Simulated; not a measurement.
# Nudged elastic band run: C₂H₅O, charge -1

input.yaml

```yaml
crystal:
  periodic: [false, false, false]
  atoms:
    - { symbol: C, position_ang: [-0.304356, 0.73976, -0.336386] }
    - { symbol: C, position_ang: [0.093292, -0.72131, -0.280422] }
    - { symbol: O, position_ang: [0.748782, -0.891318, 1.064141] }
    - { symbol: H, position_ang: [-0.974908, 0.905871, -1.19466] }
    - { symbol: H, position_ang: [0.561469, 1.406274, -0.481745] }
    - { symbol: H, position_ang: [-0.835533, 1.137257, 0.569293] }
    - { symbol: H, position_ang: [-0.868935, -1.275112, -0.169313] }
    - { symbol: H, position_ang: [1.5802, -1.301421, 0.829092] }
total_charge: -1
basis:
  gaussian: { orbitals: def2-mTZVP }
hamiltonian:
  xc: pbe0
  dispersion: d4
neb:
  order_check: false
  images: 7
  f_tol: 0.03
  max_iterations: 60
  initial_path: idpp
  final_atoms:
    - { symbol: C, position_ang: [-0.27796114, 0.77307431, -0.27850481] }
    - { symbol: C, position_ang: [0.51074123, -0.52067309, -0.27565027] }
    - { symbol: O, position_ang: [0.18551577, -1.16782735, 1.04400503] }
    - { symbol: H, position_ang: [-1.35665717, 0.68912677, 0.02065025] }
    - { symbol: H, position_ang: [-0.26272249, 1.21053352, -1.28956879] }
    - { symbol: H, position_ang: [0.15286579, 1.5300873, 0.39689168] }
    - { symbol: H, position_ang: [-0.00823055, -1.17334699, -1.01686058] }
    - { symbol: H, position_ang: [1.05645957, -1.34097346, 1.39903749] }
```

Launched with:

```bash
$ dft run input.yaml --threads 1 --pin off --max-ram 2048MiB --backend cpu --events-out ev --progress --plain --runs-dir out
```

Output, in part (warnings, iteration lines, the closing report on the highest movable image, with atoms numbered from 0):

```
NEB end point (image 0): max|allowed force component| = 2.314e-3 eV/Å (the criterion of neb.relax_end_points is 1.000e-2)
NEB end point (image 8): max|allowed force component| = 3.779e-3 eV/Å (the criterion of neb.relax_end_points is 1.000e-2)
NEB iter   1: max|band force component| = 9.584e-1 eV/Å  barrier→ = 0.3578 eV  barrier← = 0.3578 eV  Δτ_max = 0.1350 Å  (218 SCF iters)
NEB iter   2: max|band force component| = 2.548e-1 eV/Å  barrier→ = 0.2232 eV  barrier← = 0.2231 eV  CI = image 4  Δτ_max = 0.1133 Å  (176 SCF iters)
NEB iter   3: max|band force component| = 1.476e-1 eV/Å  barrier→ = 0.2096 eV  barrier← = 0.2095 eV  CI = image 4  Δτ_max = 0.0269 Å  (172 SCF iters)
NEB iter   4: max|band force component| = 8.786e-2 eV/Å  barrier→ = 0.2064 eV  barrier← = 0.2064 eV  CI = image 4  Δτ_max = 0.0138 Å  (172 SCF iters)
NEB iter   5: max|band force component| = 5.985e-2 eV/Å  barrier→ = 0.2062 eV  barrier← = 0.2062 eV  CI = image 4  Δτ_max = 0.0134 Å  (172 SCF iters)
NEB iter   6: max|band force component| = 1.262e-2 eV/Å  barrier→ = 0.2061 eV  barrier← = 0.2061 eV  CI = image 4  Δτ_max = 0.0000 Å  (354 SCF iters)
Total energy: -4196.51969847 eV, -154.2192544157 hartree
Atom 0 at    -0.151414     0.790230    -0.358202 Å, force     0.002464    -0.005311    -0.002165 eV/Å
Atom 1 at     0.326432    -0.669230    -0.291137 Å, force    -0.002912    -0.005155     0.008636 eV/Å
Atom 2 at     0.106585    -1.117961     1.136073 Å, force     0.005386     0.005708    -0.009033 eV/Å
Atom 3 at    -1.111127     0.972331    -0.893153 Å, force    -0.001503     0.001031     0.000272 eV/Å
Atom 4 at     0.574530     1.479428    -0.824012 Å, force    -0.000324     0.000957    -0.000223 eV/Å
Atom 5 at    -0.305450     1.159334     0.668160 Å, force    -0.001658     0.003458     0.003357 eV/Å
Atom 6 at    -0.434489    -1.264014    -0.838575 Å, force    -0.000505     0.001029    -0.004059 eV/Å
Atom 7 at     0.994944    -1.350116     1.400846 Å, force    -0.000948    -0.001717     0.003216 eV/Å
Dipole moment:    -0.171133     0.280524     0.273069 e Å
```

The forces met the threshold. A vibrational analysis at the climbing image gives one clearly imaginary mode, 315i cm⁻¹: a first-order saddle point. Limits of this set-up: an anion without diffuse functions, the dipole of an ion depends on the origin.

Final band (atoms are numbered from 1 in the order of the input):

| image | path coordinate (Å) | energy (kcal/mol) | dihedral H6–C1–C2–O3 (°) |
| --- | --- | --- | --- |
| 0 | 0.00 | 0.0 | -48 |
| 1 | 0.35 | 0.7 | -33 |
| 2 | 0.70 | 2.4 | -19 |
| 3 | 1.05 | 4.1 | -3 |
| 4 | 1.39 | 4.8 | 12 |
| 5 | 1.75 | 4.0 | 28 |
| 6 | 2.11 | 2.3 | 44 |
| 7 | 2.47 | 0.7 | 59 |
| 8 | 2.83 | 0.0 | 73 |

Run time: 96 s on 1 thread of Arm Neoverse V1, on a shared host, peak memory 0.13 GiB.
